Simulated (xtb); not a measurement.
**C2H4N2 (2,3-diazabutadiene): GFN1-xTB**

What is the vertical electron affinity of C2H4N2 (2,3-diazabutadiene) at GFN1-xTB? 

Program for the calculation: xtb 6.7.1.

8 further runs of the same task are left out: 8 set aside as unsound or not needed.

### Step 1. Starting point

C2H4N2: 8 atoms, total charge 0, spin state singlet. As SMILES, `C=NN=C`. The shape is that of a GFN2-xTB optimisation. This is one conformer, not always the lowest.

Bond lengths: C1–N2 1.261 Å, N2–N3 1.268 Å, N3–C4 1.261 Å, C1–H5 1.088 Å, C1–H6 1.077 Å, C4–H7 1.077 Å, C4–H8 1.087 Å. Angles: C1–N2–N3 132.1°, N2–N3–C4 132.1°, N2–C1–H5 124.1°, N2–C1–H6 117.6°, N3–C4–H7 117.5°, N3–C4–H8 124.1°, H5–C1–H6 118.3°, H7–C4–H8 118.4°.

### Step 2. Energy and forces at GFN1-xTB

The input, coord:

```
$coord
     -1.174786039896      2.848837721918     -0.469634736492  c
     -1.464178698621      0.484601367399     -0.415796439201  n
      0.030462385129     -1.326701123055     -0.887793333349  n
      1.240737481646     -2.810155028147      0.530351636876  c
      0.644869040029      3.781889995952     -0.673649568907  h
     -2.840069392700      4.006654021215     -0.308554481629  h
      2.133557486486     -4.420182789067     -0.336560222796  h
      1.429407737928     -2.564944166216      2.561637145498  h
$end
```

On the command line:

```console
xtb -u 0 --json --grad --gfn 1 -- coord > xtb.out
```

Standard output:

```text
* xtb version 6.7.1
[...]
          :  # basis functions                  24          :
[...]
          :  # electrons                        22          :
[...]
          :  Hamiltonian                  GFN1-xTB          :
[...]
          :  net charge                          0          :
          :  unpaired electrons                  0          :
[...]
   *** convergence criteria satisfied after 8 iterations ***
[...]
         ::                     SUMMARY                     ::
         :::::::::::::::::::::::::::::::::::::::::::::::::::::
         :: total energy             -12.661509733268 Eh    ::
         :: gradient norm              0.042809380150 Eh/a0 ::
         :: HOMO-LUMO gap              4.122991407814 eV    ::
         ::.................................................::
         :: SCC energy               -12.836826122894 Eh    ::
         :: -> electrostatic           0.007878472136 Eh    ::
         :: repulsion energy           0.177250753826 Eh    ::
         :: dispersion energy         -0.001934364200 Eh    ::
         :: halogen bond corr.         0.000000000000 Eh    ::
         :: add. restraining           0.000000000000 Eh    ::
         :: total charge               0.000000000000 e     ::
         :::::::::::::::::::::::::::::::::::::::::::::::::::::
[...]
        11        2.0000           -0.4099372             -11.1550 (HOMO)
        12                         -0.2584201              -7.0320 (LUMO)
[...]
     #   Z sym  total        # sym  WBO       # sym  WBO       # sym  WBO
 ---------------------------------------------------------------------------
     1   6 c    3.951 --     2 n    1.772     6 h    0.981     5 h    0.966
                             3 n    0.170
     2   7 n    3.256 --     1 c    1.772     3 n    1.270     4 c    0.170
     3   7 n    3.256 --     4 c    1.772     2 n    1.270     1 c    0.170
     4   6 c    3.951 --     3 n    1.772     7 h    0.981     8 h    0.966
                             2 n    0.170
     5   1 h    1.001 --     1 c    0.966
     6   1 h    1.021 --     1 c    0.981
     7   1 h    1.021 --     4 c    0.981
     8   1 h    1.001 --     4 c    0.966
 ---------------------------------------------------------------------------
[...]
          | TOTAL ENERGY              -12.661509733268 Eh   |
          | GRADIENT NORM               0.042809380150 Eh/α |
          | HOMO-LUMO GAP               4.122991407814 eV   |
           -------------------------------------------------
[...]
```

Standard error:

```text
normal termination of xtb
```

Run time: 0.035 s. Hardware: 1 thread of Intel Xeon Platinum 8259CL at 2.50GHz (Skylake/Cascade Lake), shared host.

### Step 3. The doublet anion, same level

The input, start.xyz:

```xyz
8
C2H4N2
C     -0.62167     1.50754    -0.24852
N     -0.77481     0.25644    -0.22003
N      0.01612    -0.70206    -0.46980
C      0.65657    -1.48707     0.28065
H      0.34125     2.00129    -0.35648
H     -1.50290     2.12023    -0.16328
H      1.12903    -2.33906    -0.17810
H      0.75641    -1.35731     1.35556
```

On the command line:

```console
xtb start.xyz -c -1 --uhf 1 --grad --gfn 1 --json > xtb.out 2> xtb.err
```

Standard output:

```text
* xtb version 6.7.1
[...]
          :  # basis functions                  24          :
[...]
          :  # electrons                        23          :
[...]
          :  Hamiltonian                  GFN1-xTB          :
[...]
          :  net charge                         -1          :
          :  unpaired electrons                  1          :
[...]
   *** convergence criteria satisfied after 11 iterations ***
[...]
         ::                     SUMMARY                     ::
         :::::::::::::::::::::::::::::::::::::::::::::::::::::
         :: total energy             -12.784519575429 Eh    ::
         :: gradient norm              0.196127259875 Eh/a0 ::
         :: HOMO-LUMO gap              0.162923349364 eV    ::
         ::.................................................::
         :: SCC energy               -12.959835965059 Eh    ::
         :: -> electrostatic           0.137497690195 Eh    ::
         :: repulsion energy           0.177250753830 Eh    ::
         :: dispersion energy         -0.001934364200 Eh    ::
         :: halogen bond corr.         0.000000000000 Eh    ::
         :: add. restraining           0.000000000000 Eh    ::
         :: total charge              -1.000000000000 e     ::
         :::::::::::::::::::::::::::::::::::::::::::::::::::::
[...]
        12        0.9590            0.0121782               0.3314 (HOMO)
        13        0.0410            0.0181656               0.4943 (LUMO)
[...]
     #   Z sym  total        # sym  WBO       # sym  WBO       # sym  WBO
 ---------------------------------------------------------------------------
     1   6 C    3.750 --     2 N    1.500     6 H    0.982     5 H    0.963
                             3 N    0.193     4 C    0.103
     2   7 N    3.055 --     1 C    1.500     3 N    1.290     4 C    0.193
     3   7 N    3.055 --     4 C    1.499     2 N    1.290     1 C    0.193
     4   6 C    3.750 --     3 N    1.499     7 H    0.982     8 H    0.963
                             2 N    0.193     1 C    0.103
     5   1 H    1.013 --     1 C    0.963
     6   1 H    1.040 --     1 C    0.982
     7   1 H    1.040 --     4 C    0.982
     8   1 H    1.013 --     4 C    0.963
 ---------------------------------------------------------------------------
[...]
          | TOTAL ENERGY              -12.784519575429 Eh   |
          | GRADIENT NORM               0.196127259875 Eh/α |
          | HOMO-LUMO GAP               0.162923349364 eV   |
           -------------------------------------------------
[...]
```

Standard error:

```text
normal termination of xtb
```

Run time: 0.039 s. Hardware: 1 thread of Intel Xeon Platinum 8259CL at 2.50GHz (Skylake/Cascade Lake), shared host.

### Step 4. What came out

Level: GFN1-xTB.

| quantity | value |
| --- | --- |
| singlet C2H4N2: total energy | -12.66151 Eh |
| singlet C2H4N2: dipole moment | 1.46 D |
| singlet C2H4N2: HOMO energy | -11.15 eV |
| singlet C2H4N2: LUMO energy | -7.03 eV |
| singlet C2H4N2: HOMO–LUMO gap | 4.12 eV |
| singlet C2H4N2: dispersion energy | -5.08 kJ/mol |
| singlet C2H4N2: largest force on an atom | 1.442 eV/Å |
| doublet anion: total energy | -12.78452 Eh |
| doublet anion: HOMO energy (partly filled) | 0.33 eV |
| doublet anion: LUMO energy | 0.49 eV |
| doublet anion: dispersion energy | -5.08 kJ/mol |
| doublet anion: largest force on an atom | 5.747 eV/Å |
| vertical electron affinity (to the doublet anion) | 3.347 eV |

What this shows: At fixed nuclei the extra electron is bound by 3.35 eV (323 kJ/mol). The largest force (singlet C2H4N2) is 1.44 eV/Å: the shape isn't a stationary point for this species at this level. A minimal valence basis can't be trusted even for the sign of an electron affinity. No empirical shift is applied, and without it xTB methods put this difference several eV too high. Mulliken charges (singlet C2H4N2) run from -0.12 on N3 to +0.07 on C1. Mulliken charges (doublet anion) run from -0.27 on N3 to -0.06 on H8.
